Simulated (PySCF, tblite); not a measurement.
# C3H7 radical: changes of charge, EPR parameters, electronic excitations, NMR shifts, part 2 of 4

tblite 0.8.0 and PySCF 2.14.0. Atoms count from 0. Earlier steps stand in the parts before.

## Step 12: Single point (C₃H₇ radical): wB97X-D3(BJ)/ma-def2-TZVP

Geometry: PBE0-D3(BJ)/ma-def2-SVP, that of another charge or spin state.

Job settings and geometry (Å):

```
{"job": {"kind": "sp", "xc": "wB97X", "basis": "ma-def2-TZVP", "d3": "d3bj", "grid": 2}, "charge": 0, "multiplicity": 2}
C      1.257392     0.059351     0.255040
C      0.033936    -0.248481    -0.421798
C     -1.276224     0.174798    -0.029147
H      2.012105    -0.741969     0.192091
H      1.154753     0.512918     1.249081
H      1.673697     0.843175    -0.437329
H      0.107459    -0.869292    -1.330447
H     -1.675795    -0.786159     0.399177
H     -1.954410     0.358217    -0.879062
H     -1.317943     0.936131     0.760120
```

The log of the run:

```text
coarse grid: 7600 points
cycle   1  E = -118.5664335556  dE =  2.679e-01  |g| = 1.398e-01  |ddm| = 1.579e+00
cycle   2  E = -118.5772321213  dE = -1.080e-02  |g| = 7.411e-02  |ddm| = 1.996e-01
cycle   3  E = -118.5800994716  dE = -2.867e-03  |g| = 2.193e-02  |ddm| = 1.404e-01
cycle   4  E = -118.5805165997  dE = -4.171e-04  |g| = 4.178e-03  |ddm| = 4.181e-02
cycle   5  E = -118.5805500759  dE = -3.348e-05  |g| = 1.585e-03  |ddm| = 2.389e-02
cycle   6  E = -118.5805533174  dE = -3.241e-06  |g| = 5.769e-04  |ddm| = 7.330e-03
final grid: 71232 points
cycle   7  E = -118.5701461956  dE = -2.951e-05  |g| = 1.660e-03  |ddm| = 2.279e-02
cycle   8  E = -118.5701473697  dE = -1.174e-06  |g| = 1.017e-03  |ddm| = 3.734e-03
cycle   9  E = -118.5701478592  dE = -4.895e-07  |g| = 1.903e-04  |ddm| = 7.961e-04
cycle  10  E = -118.5701479116  dE = -5.234e-08  |g| = 6.373e-05  |ddm| = 1.188e-03
cycle  11  E = -118.5701479189  dE = -7.300e-09  |g| = 2.779e-05  |ddm| = 4.951e-04
converged SCF energy = -118.5701479189
```

Run time: 7.9 s. Hardware: 1 thread of Arm Neoverse V1, shared host; peak memory 0.57 GiB.

## Step 13: Single point (C₃H₇+, C[CH+]C): wB97X-D3(BJ)/ma-def2-TZVP

Geometry: PBE0-D3(BJ)/ma-def2-SVP.

The job, as its differences from that of step 12:

```diff
@@ -1,2 +1,2 @@
-{"job": {"kind": "sp", "xc": "wB97X", "basis": "ma-def2-TZVP", "d3": "d3bj", "grid": 2}, "charge": 0, "multiplicity": 2}
+{"job": {"kind": "sp", "xc": "wB97X", "basis": "ma-def2-TZVP", "d3": "d3bj", "grid": 2}, "charge": 1, "multiplicity": 1}
 C      1.257392     0.059351     0.255040
```

The log of the run:

```text
coarse grid: 7600 points
cycle   1  E = -118.2865698472  dE =  5.477e-01  |g| = 3.509e-01  |ddm| = 1.937e+00
cycle   2  E = -118.3115334734  dE = -2.496e-02  |g| = 2.498e-01  |ddm| = 4.513e-01
cycle   3  E = -118.3261408003  dE = -1.461e-02  |g| = 2.857e-02  |ddm| = 1.615e-01
cycle   4  E = -118.3263887382  dE = -2.479e-04  |g| = 8.083e-03  |ddm| = 5.792e-02
cycle   5  E = -118.3264066335  dE = -1.790e-05  |g| = 2.382e-03  |ddm| = 9.080e-03
cycle   6  E = -118.3264086354  dE = -2.002e-06  |g| = 5.518e-04  |ddm| = 4.362e-03
final grid: 71232 points
cycle   7  E = -118.3156435733  dE = -2.867e-05  |g| = 1.880e-03  |ddm| = 3.048e-02
cycle   8  E = -118.3156442601  dE = -6.868e-07  |g| = 9.343e-04  |ddm| = 2.503e-03
cycle   9  E = -118.3156444504  dE = -1.904e-07  |g| = 1.621e-04  |ddm| = 7.342e-04
cycle  10  E = -118.3156444596  dE = -9.140e-09  |g| = 2.200e-05  |ddm| = 2.119e-04
converged SCF energy = -118.3156444596
```

It took 4.7 s on 1 thread of Arm Neoverse V1, shared host; peak memory 0.57 GiB.

## Step 14: Single point (C3H7 radical): wB97X-D3(BJ)/ma-def2-TZVP in acetonitrile

Geometry: PBE0-D3(BJ)/ma-def2-SVP.

Job settings and geometry (Å):

```
{"job": {"kind": "sp", "xc": "wB97X", "basis": "ma-def2-TZVP", "d3": "d3bj", "grid": 2, "solvent": "acetonitrile"}, "charge": 0, "multiplicity": 2}
C      1.278338     0.232890     0.075421
C      0.050599    -0.539776    -0.240031
C     -1.297213     0.018880     0.034645
H      2.187733    -0.381342    -0.002477
H      1.240502     0.659166     1.093722
H      1.413541     1.095818    -0.610062
H      0.133859    -1.422317    -0.882700
H     -2.088133    -0.740609    -0.055146
H     -1.557631     0.838061    -0.668298
H     -1.357889     0.457819     1.046259
```

The log of the run:

```text
final grid: 71232 points
cycle   1  E = -118.5660894372  dE = -3.040e-02  |g| = 2.057e-01  |ddm| = 5.004e-01
cycle   2  E = -118.5774679857  dE = -1.138e-02  |g| = 1.494e-01  |ddm| = 3.290e-01
cycle   3  E = -118.5880724234  dE = -1.060e-02  |g| = 8.363e-03  |ddm| = 9.774e-02
cycle   4  E = -118.5882258978  dE = -1.535e-04  |g| = 3.244e-03  |ddm| = 4.336e-02
cycle   5  E = -118.5882403575  dE = -1.446e-05  |g| = 1.144e-03  |ddm| = 1.596e-02
cycle   6  E = -118.5882422106  dE = -1.853e-06  |g| = 2.683e-04  |ddm| = 8.262e-03
cycle   7  E = -118.5882423534  dE = -1.427e-07  |g| = 5.826e-05  |ddm| = 3.122e-03
cycle   8  E = -118.5882423609  dE = -7.497e-09  |g| = 1.651e-05  |ddm| = 6.021e-04
converged SCF energy = -118.5882423609
```

Run time: 8.6 s. Hardware: 1 thread of Arm Neoverse V1, shared host; peak memory 0.61 GiB.

## Step 15: Single point (C3H7+, C[CH+]C): wB97X-D3(BJ)/ma-def2-TZVP in acetonitrile

Geometry: PBE0-D3(BJ)/ma-def2-SVP.

Job settings and geometry (Å):

```
{"job": {"kind": "sp", "xc": "wB97X", "basis": "ma-def2-TZVP", "d3": "d3bj", "grid": 2, "solvent": "acetonitrile"}, "charge": 1, "multiplicity": 1}
C      1.257392     0.059351     0.255040
C      0.033936    -0.248481    -0.421798
C     -1.276224     0.174798    -0.029147
H      2.012105    -0.741969     0.192091
H      1.154753     0.512918     1.249081
H      1.673697     0.843175    -0.437329
H      0.107459    -0.869292    -1.330447
H     -1.675795    -0.786159     0.399177
H     -1.954410     0.358217    -0.879062
H     -1.317943     0.936131     0.760120
```

The log of the run:

```text
final grid: 71232 points
cycle   1  E = -118.4152261598  dE = -4.818e-04  |g| = 1.306e-02  |ddm| = 1.285e-01
cycle   2  E = -118.4152690162  dE = -4.286e-05  |g| = 7.673e-03  |ddm| = 3.808e-02
cycle   3  E = -118.4152845144  dE = -1.550e-05  |g| = 1.455e-03  |ddm| = 6.995e-03
cycle   4  E = -118.4152857190  dE = -1.205e-06  |g| = 3.122e-04  |ddm| = 5.964e-03
cycle   5  E = -118.4152857642  dE = -4.515e-08  |g| = 1.038e-04  |ddm| = 7.168e-04
cycle   6  E = -118.4152857689  dE = -4.750e-09  |g| = 2.059e-05  |ddm| = 1.888e-04
converged SCF energy = -118.4152857689
```

Run time: 6.2 s. Hardware: 1 thread of Arm Neoverse V1, shared host; peak memory 0.61 GiB.

## Step 16: Single point (C₃H₇+ (triplet)): wB97X-D3(BJ)/ma-def2-TZVP

Geometry: PBE0-D3(BJ)/ma-def2-SVP, that of another charge or spin state.

Job settings and geometry (Å):

```
{"job": {"kind": "sp", "xc": "wB97X", "basis": "ma-def2-TZVP", "d3": "d3bj", "grid": 2}, "charge": 1, "multiplicity": 3}
C      1.278338     0.232890     0.075421
C      0.050599    -0.539776    -0.240031
C     -1.297213     0.018880     0.034645
H      2.187733    -0.381342    -0.002477
H      1.240502     0.659166     1.093722
H      1.413541     1.095818    -0.610062
H      0.133859    -1.422317    -0.882700
H     -2.088133    -0.740609    -0.055146
H     -1.557631     0.838061    -0.668298
H     -1.357889     0.457819     1.046259
```

The log of the run:

```text
coarse grid: 7600 points
cycle   1  E = -118.1092620010  dE =  5.782e-01  |g| = 2.091e-01  |ddm| = 1.451e+00
cycle   2  E = -118.1378266455  dE = -2.856e-02  |g| = 1.187e-01  |ddm| = 3.851e-01
cycle   3  E = -118.1450372891  dE = -7.211e-03  |g| = 3.029e-02  |ddm| = 9.370e-02
cycle   4  E = -118.1457403693  dE = -7.031e-04  |g| = 8.563e-03  |ddm| = 5.308e-02
cycle   5  E = -118.1458150435  dE = -7.467e-05  |g| = 4.332e-03  |ddm| = 1.371e-02
cycle   6  E = -118.1458381491  dE = -2.311e-05  |g| = 1.306e-03  |ddm| = 7.786e-03
cycle   7  E = -118.1458432055  dE = -5.056e-06  |g| = 6.052e-04  |ddm| = 3.067e-03
final grid: 71232 points
cycle   8  E = -118.1360281356  dE = -2.904e-05  |g| = 1.552e-03  |ddm| = 1.772e-02
cycle   9  E = -118.1360296181  dE = -1.483e-06  |g| = 9.313e-04  |ddm| = 1.923e-03
cycle  10  E = -118.1360301602  dE = -5.421e-07  |g| = 2.649e-04  |ddm| = 6.376e-04
cycle  11  E = -118.1360304030  dE = -2.428e-07  |g| = 1.605e-04  |ddm| = 5.084e-04
cycle  12  E = -118.1360305073  dE = -1.043e-07  |g| = 7.931e-05  |ddm| = 3.798e-04
cycle  13  E = -118.1360305412  dE = -3.384e-08  |g| = 3.102e-05  |ddm| = 2.500e-04
cycle  14  E = -118.1360305455  dE = -4.353e-09  |g| = 1.419e-05  |ddm| = 8.904e-05
converged SCF energy = -118.1360305455
```

Run time: 12 s. Hardware: 1 thread of Arm Neoverse V1, shared host; peak memory 0.57 GiB.

## Step 17: Single point (C3H7−): wB97X-D3(BJ)/ma-def2-TZVP

Geometry: PBE0-D3(BJ)/ma-def2-SVP, that of another charge or spin state.

The job, as its differences from that of step 16:

```diff
@@ -1,2 +1,2 @@
-{"job": {"kind": "sp", "xc": "wB97X", "basis": "ma-def2-TZVP", "d3": "d3bj", "grid": 2}, "charge": 1, "multiplicity": 3}
+{"job": {"kind": "sp", "xc": "wB97X", "basis": "ma-def2-TZVP", "d3": "d3bj", "grid": 2}, "charge": -1, "multiplicity": 1}
 C      1.278338     0.232890     0.075421
```

The log of the run:

```text
coarse grid: 7600 points
cycle   1  E = -118.4744764160  dE =  2.130e-01  |g| = 5.292e-01  |ddm| = 2.180e+00
cycle   2  E = -118.4692274436  dE =  5.249e-03  |g| = 6.047e-01  |ddm| = 9.447e+00
cycle   3  E = -118.5675092190  dE = -9.828e-02  |g| = 2.284e-02  |ddm| = 5.787e+00
cycle   4  E = -118.5679413174  dE = -4.321e-04  |g| = 1.064e-02  |ddm| = 5.206e-01
cycle   5  E = -118.5680238207  dE = -8.250e-05  |g| = 4.942e-03  |ddm| = 9.015e-02
cycle   6  E = -118.5680571366  dE = -3.332e-05  |g| = 2.479e-03  |ddm| = 7.569e-02
cycle   7  E = -118.5680725989  dE = -1.546e-05  |g| = 1.094e-03  |ddm| = 1.541e-01
cycle   8  E = -118.5680779379  dE = -5.339e-06  |g| = 4.904e-04  |ddm| = 1.880e-01
final grid: 71232 points
cycle   9  E = -118.5583683271  dE = -2.864e-05  |g| = 2.367e-03  |ddm| = 5.114e-02
cycle  10  E = -118.5583696216  dE = -1.294e-06  |g| = 1.974e-03  |ddm| = 5.522e-02
cycle  11  E = -118.5583707559  dE = -1.134e-06  |g| = 3.525e-04  |ddm| = 1.195e-02
cycle  12  E = -118.5583710594  dE = -3.035e-07  |g| = 2.497e-04  |ddm| = 3.312e-02
cycle  13  E = -118.5583712150  dE = -1.556e-07  |g| = 1.583e-04  |ddm| = 2.234e-02
cycle  14  E = -118.5583714456  dE = -2.306e-07  |g| = 8.390e-05  |ddm| = 5.642e-02
cycle  15  E = -118.5583715070  dE = -6.139e-08  |g| = 4.201e-05  |ddm| = 3.608e-02
cycle  16  E = -118.5583715181  dE = -1.104e-08  |g| = 1.547e-05  |ddm| = 1.701e-02
cycle  17  E = -118.5583715198  dE = -1.748e-09  |g| = 5.862e-06  |ddm| = 6.882e-03
converged SCF energy = -118.5583715198
```

Wall time 6.8 s (1 thread of Arm Neoverse V1, shared host); peak memory 0.56 GiB.

## Step 18: Optimising the geometry with GFN2-xTB

This step treats C₃H₇−, `C[CH-]C`.

Job settings and geometry (Å):

```
{"job": {"kind": "relax", "xc": "GFN2-xTB", "basis": "xTB"}, "charge": -1, "multiplicity": 1}
C      1.294600     0.226800     0.070100
C      0.039900    -0.531100    -0.263000
C     -1.279800     0.011300     0.037800
H      2.185200    -0.366700    -0.023100
H      1.237300     0.655300     1.105100
H      1.402500     1.094100    -0.618800
H      0.134300    -1.416500    -0.893700
H     -2.076700    -0.731600    -0.050100
H     -1.548600     0.831200    -0.669500
H     -1.367200     0.455100     1.051600
```

The log of the run:

```text
step      E/eV     max force
  0    -273.15703    2.295
  1    -273.27975    1.810
  2    -273.43955    1.919
  3    -273.55915    1.848
  4    -273.61904    0.973
  5    -273.68452    0.634
  6    -273.71017    0.712
  7    -273.77541    0.886
  8    -273.81061    0.696
  9    -273.84882    0.536
 10    -273.85385    0.380
 11    -273.85935    0.189
 12    -273.86330    0.129
 13    -273.86601    0.113
 14    -273.86753    0.088
 15    -273.86840    0.100
 16    -273.86947    0.098
 17    -273.87129    0.166
 18    -273.87372    0.183
 19    -273.87589    0.157
 20    -273.87731    0.103
 21    -273.87815    0.077
 22    -273.87862    0.051
 23    -273.87886    0.028
 24    -273.87894    0.020
 25    -273.87899    0.023
 26    -273.87904    0.018
 27    -273.87909    0.018
 28    -273.87913    0.019
 29    -273.87918    0.023
 30    -273.87925    0.027
 31    -273.87933    0.030
 32    -273.87942    0.033
 33    -273.87951    0.031
 34    -273.87962    0.030
 35    -273.87974    0.032
 36    -273.87983    0.023
 37    -273.87988    0.023
 38    -273.87991    0.017
 39    -273.87993    0.010
```

Step by step: (not every step is listed)

```tsv
step	energy from step 0 (eV)	largest force (eV/Å)
0	0.0000	2.2952
1	-0.1227	1.8096
2	-0.2825	1.9194
3	-0.4021	1.8485
4	-0.4620	0.9729
5	-0.5275	0.6345
6	-0.5531	0.7116
7	-0.6184	0.8861
8	-0.6536	0.6964
10	-0.6968	0.3797
12	-0.7063	0.1290
14	-0.7105	0.0880
16	-0.7124	0.0984
18	-0.7167	0.1831
20	-0.7203	0.1028
22	-0.7216	0.0511
24	-0.7219	0.0203
26	-0.7220	0.0179
28	-0.7221	0.0187
30	-0.7222	0.0274
32	-0.7224	0.0332
34	-0.7226	0.0303
35	-0.7227	0.0320
36	-0.7228	0.0232
37	-0.7228	0.0227
38	-0.7229	0.0170
39	-0.7229	0.0096
```

Distances of close pairs at the start and the end, largest changes first:

```tsv
bond	before (Å)	after (Å)	change (Å)
C1–C2	1.458	1.528	+0.070
C1–H6	1.091	1.136	+0.044
C0–C1	1.503	1.528	+0.025
C0–H3	1.074	1.099	+0.024
C0–H4	1.122	1.101	-0.021
C0–H5	1.113	1.127	+0.015
C2–H8	1.116	1.128	+0.012
C2–H9	1.110	1.101	-0.009
```

The next job starts from the end point, and lists it.

## Step 19: Infrared spectrum with GFN2-xTB

Job settings and geometry (Å):

```
{"job": {"kind": "ir", "xc": "GFN2-xTB", "basis": "xTB"}, "charge": -1, "multiplicity": 1}
C      1.223927     0.204360     0.086623
C      0.071009    -0.796322     0.013222
C     -1.235203    -0.004666     0.056100
H      2.189816    -0.302485    -0.043994
H      1.247533     0.691060     1.073686
H      1.210311     1.047194    -0.662034
H      0.123210    -1.245651    -1.028432
H     -2.100072    -0.665950    -0.093048
H     -1.346813     0.828243    -0.696031
H     -1.362246     0.472115     1.040186
```

The log of the run:

```text
mode    cm-1     km/mol
  1     244.9      0.36
  2     259.5      8.41
  3     367.4      7.98
  4     793.8     59.40
  5     896.3      3.81
  6     901.1      1.79
  7     958.3     10.57
  8    1023.0      2.27
  9    1103.5     11.46
 10    1195.8      7.67
 11    1355.8     63.76
 12    1379.6     92.23
 13    1409.2     50.58
 14    1523.7      2.64
 15    1533.1     28.26
 16    1545.1      3.67
 17    1545.5     35.50
 18    2418.9    715.48
 19    2423.5    156.54
 20    2500.7    761.92
 21    2838.0      3.83
 22    2853.3    460.67
 23    2877.6    370.26
 24    2890.6     45.07
ZPE 220.340  H(298)-E 234.609  G(298)-E 153.333 kJ/mol  S 272.60 J/(mol K)
```

Which atoms move in the most intense modes:

```tsv
cm⁻¹	km/mol	atoms
794	59.4	C1 25 %, H6 22 %, C0 16 %, C2 16 %
1356	63.8	H6 66 %, C1 13 %
1380	92.2	H4 16 %, H9 16 %, H3 13 %, H5 12 %
2419	715.5	H6 55 %, H8 34 %
2424	156.5	H5 57 %, H8 30 %
2501	761.9	H6 34 %, H5 31 %, H8 28 %
2853	460.7	H4 44 %, H9 38 %
2878	370.3	H7 51 %, H3 34 %
```

## Step 20: Geometry optimisation at PBE0-D3(BJ)/ma-def2-SVP

This step treats C₃H₇−, `C[CH-]C`.

The job, as its differences from that of step 19:

```diff
@@ -1,2 +1,2 @@
-{"job": {"kind": "ir", "xc": "GFN2-xTB", "basis": "xTB"}, "charge": -1, "multiplicity": 1}
+{"job": {"xc": "PBE0", "basis": "ma-def2-SVP", "d3": "d3bj", "grid": 1, "kind": "geom"}, "charge": -1, "multiplicity": 1}
 C      1.223927     0.204360     0.086623
```

The log of the run:

```text
step   0  E = -118.22540867  max force = 0.018386
step   1  E = -118.22668639  max force = 0.007274
step   2  E = -118.22730932  max force = 0.001680
step   3  E = -118.22735707  max force = 0.000722
step   4  E = -118.22739498  max force = 0.001298
step   5  E = -118.22742041  max force = 0.000813
step   6  E = -118.22742527  max force = 0.000240
optimisation converged
```

Wall time 13 s (1 thread of Arm Neoverse V1, shared host).

Relaxation path:

```tsv
step	energy from step 0 (eV)	largest force component (eV/Å)
0	0.0000	0.9454
1	-0.0348	0.3740
2	-0.0517	0.0864
3	-0.0530	0.0371
4	-0.0541	0.0667
5	-0.0547	0.0418
6	-0.0549	0.0123
```

Distances of close pairs at the start and the end, largest changes first:

```tsv
bond	before (Å)	after (Å)	change (Å)
C1–H6	1.136	1.111	-0.024
C0–C1	1.528	1.505	-0.023
C1–C2	1.528	1.505	-0.023
C0–H5	1.127	1.143	+0.016
C2–H8	1.128	1.143	+0.016
C0–H4	1.101	1.110	+0.009
C2–H9	1.101	1.110	+0.009
C0–H3	1.099	1.107	+0.008
```

The next job starts from the end point, and lists it.

```tsv
at the end point	value
point group (found at 0.08 Å tolerance)	Cs
rotational constants (GHz, main isotopes)	33.115, 8.851, 7.806
```

## Step 21: Harmonic vibrations (C3H7−, C[CH-]C): PBE0-D3(BJ)/ma-def2-SVP

Job settings and geometry (Å):

```
{"job": {"xc": "PBE0", "basis": "ma-def2-SVP", "d3": "d3bj", "grid": 2, "kind": "hessian"}, "charge": -1, "multiplicity": 1}
C      1.228819     0.220600     0.060201
C      0.058599    -0.713085     0.216821
C     -1.240567     0.022436     0.026254
H      2.198935    -0.311986     0.058492
H      1.291509     0.963561     0.882588
H      1.218656     0.859478    -0.888108
H      0.134360    -1.528401    -0.534424
H     -2.112122    -0.658957    -0.004269
H     -1.305391     0.659026    -0.921445
H     -1.445871     0.741655     0.846483
```

The log of the run:

```text
coarse grid: 7600 points
cycle   1  E = -118.0772463849  dE =  3.944e-02  |g| = 6.121e-01  |ddm| = 2.950e+00
cycle   2  E = -117.2210809086  dE =  8.562e-01  |g| = 1.468e+00  |ddm| = 3.384e+02
cycle   3  E = -118.1934976841  dE = -9.724e-01  |g| = 2.177e-01  |ddm| = 3.369e+02
cycle   4  E = -118.2066688889  dE = -1.317e-02  |g| = 9.087e-02  |ddm| = 2.169e+00
cycle   5  E = -118.2091740284  dE = -2.505e-03  |g| = 1.311e-02  |ddm| = 5.336e-01
cycle   6  E = -118.2092189759  dE = -4.495e-05  |g| = 3.393e-03  |ddm| = 7.287e-02
cycle   7  E = -118.2092220394  dE = -3.064e-06  |g| = 1.165e-03  |ddm| = 2.549e-02
final grid: 71232 points
cycle   8  E = -118.2274238119  dE = -1.365e-05  |g| = 5.000e-03  |ddm| = 1.044e-01
cycle   9  E = -118.2274159890  dE =  7.823e-06  |g| = 7.209e-03  |ddm| = 7.463e-02
cycle  10  E = -118.2274308810  dE = -1.489e-05  |g| = 8.850e-04  |ddm| = 7.826e-02
cycle  11  E = -118.2274311008  dE = -2.198e-07  |g| = 1.228e-04  |ddm| = 1.061e-02
cycle  12  E = -118.2274311067  dE = -5.920e-09  |g| = 2.297e-05  |ddm| = 3.844e-03
cycle  13  E = -118.2274311070  dE = -3.527e-10  |g| = 6.013e-06  |ddm| = 1.433e-03
cycle  14  E = -118.2274311071  dE = -2.700e-11  |g| = 1.193e-06  |ddm| = 3.519e-04
converged SCF energy = -118.2274311071

mode    cm-1
  1     274.1
  2     279.9
  3     354.8
  4     725.5
  5     886.1
  6     894.8
  7     984.3
  8    1055.8
  9    1129.3
 10    1152.9
 11    1320.1
 12    1344.9
 13    1353.3
 14    1416.0
 15    1416.3
 16    1447.2
 17    1454.1
 18    2571.3
 19    2616.1
 20    2956.9
 21    2969.0
 22    2969.2
 23    3049.7
 24    3052.0
ZPE 225.338  H(298)-E 239.549  G(298)-E 158.537 kJ/mol  S 271.72 J/(mol K)
```

Run time: 88 s. Hardware: 1 thread of Arm Neoverse V1, shared host; peak memory 1.3 GiB.

Zero-point energy 225.34 kJ/mol (xTB gave 220.34).

## Step 22: Single point (C₃H₇ radical): wB97X-D3(BJ)/ma-def2-TZVP

Geometry: PBE0-D3(BJ)/ma-def2-SVP, that of another charge or spin state.

The job, as its differences from that of step 21:

```diff
@@ -1,2 +1,2 @@
-{"job": {"xc": "PBE0", "basis": "ma-def2-SVP", "d3": "d3bj", "grid": 2, "kind": "hessian"}, "charge": -1, "multiplicity": 1}
+{"job": {"kind": "sp", "xc": "wB97X", "basis": "ma-def2-TZVP", "d3": "d3bj", "grid": 2}, "charge": 0, "multiplicity": 2}
 C      1.228819     0.220600     0.060201
```

The log of the run:

```text
coarse grid: 7600 points
cycle   1  E = -118.5657288817  dE =  2.918e-02  |g| = 1.252e-01  |ddm| = 1.412e+00
cycle   2  E = -118.5775116152  dE = -1.178e-02  |g| = 5.068e-02  |ddm| = 1.848e-01
cycle   3  E = -118.5792326281  dE = -1.721e-03  |g| = 2.408e-02  |ddm| = 8.717e-02
cycle   4  E = -118.5797328008  dE = -5.002e-04  |g| = 5.268e-03  |ddm| = 4.501e-02
cycle   5  E = -118.5797884833  dE = -5.568e-05  |g| = 1.954e-03  |ddm| = 2.128e-02
cycle   6  E = -118.5797955695  dE = -7.086e-06  |g| = 5.249e-04  |ddm| = 8.439e-03
final grid: 71232 points
cycle   7  E = -118.5697854330  dE = -2.670e-05  |g| = 1.355e-03  |ddm| = 1.901e-02
cycle   8  E = -118.5697862640  dE = -8.310e-07  |g| = 7.781e-04  |ddm| = 2.219e-03
cycle   9  E = -118.5697865678  dE = -3.037e-07  |g| = 1.958e-04  |ddm| = 5.846e-04
cycle  10  E = -118.5697866154  dE = -4.760e-08  |g| = 6.126e-05  |ddm| = 3.730e-04
cycle  11  E = -118.5697866237  dE = -8.348e-09  |g| = 1.426e-05  |ddm| = 2.000e-04
converged SCF energy = -118.5697866237
```

Run time: 7.3 s. Hardware: 1 thread of Arm Neoverse V1, shared host; peak memory 0.56 GiB.

[end of part 2 of 4]
